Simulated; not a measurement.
Input file:

```yaml
crystal:
  periodic: [false, false, false]
  atoms:
    - {symbol: Ge, position_ang: [0.000000, -0.171481, 1.304403]}
    - {symbol: Ge, position_ang: [0.000000, 0.730925, -0.806524]}
    - {symbol: Si, position_ang: [0.000000, -1.446940, -1.287709]}
basis:
  gaussian: {orbitals: cc-pVDZ}
total_charge: 1
magnetization: {spin_polarized: true, initial_magnetization: 1}
correlation: {method: ccsdt_q, electrons: outside_noble_gas}
```

```sh
$ dft run in.yaml --threads 2 --pin off --events-out ev --progress --plain --max-ram 16896MiB --backend cuda --devices 0, --max-vram 18GiB
```

The program prints:

```
1448 factors; integrals over basis functions are off by at most 1.4e-7 eV
mean field evaluation 1: about -120797.3510 eV, gradient 8.2e0 eV
mean field evaluation 2: about -120797.5742 eV, gradient 8.0e0 eV
mean field evaluation 4: about -120798.3293 eV, gradient 1.8e0 eV
mean field evaluation 8: about -120798.4747 eV, gradient 6.2e-1 eV
mean field evaluation 16: about -120798.7258 eV, gradient 2.1e-1 eV
mean field evaluation 32: about -120795.8156 eV, gradient 1.0e1 eV
mean field evaluation 64: about -120798.3545 eV, gradient 7.5e-1 eV
mean field evaluation 96: about -120798.1169 eV, gradient 1.8e0 eV
mean field evaluation 128: about -120798.4783 eV, gradient 4.3e-1 eV
mean field evaluation 160: about -120798.7225 eV, gradient 2.5e-2 eV
...
cycle  27  -7.03916146 eV  change   -6.7e-6 eV  update   1.1e-5
cycle  28  -7.03916047 eV  change    9.8e-7 eV  update   9.1e-6
cycle  29  -7.03916103 eV  change   -5.6e-7 eV  update   7.8e-6
cycle  30  -7.03915065 eV  change    1.0e-5 eV  update   6.3e-6
cycle  31  -7.03914887 eV  change    1.8e-6 eV  update   4.8e-6
cycle  32  -7.03914891 eV  change   -3.7e-8 eV  update   2.8e-6
cycle  33  -7.03914961 eV  change   -7.0e-7 eV  update   1.8e-6
cycle  34  -7.03915090 eV  change   -1.3e-6 eV  update   1.2e-6
cycle  35  -7.03915109 eV  change   -1.9e-7 eV  update   7.8e-7
cycle  36  -7.03915122 eV  change   -1.3e-7 eV  update   5.7e-7
perturbative correction -0.08526301 eV, -0.0031333577 hartree
Total energy: -120805.85398253 eV, -4439.5332487092 hartree
```

Ran on 2 threads of AMD EPYC 7R13 with a shared H100 80 GB, shared host: 54 s wall, 0.9 GiB peak host memory.
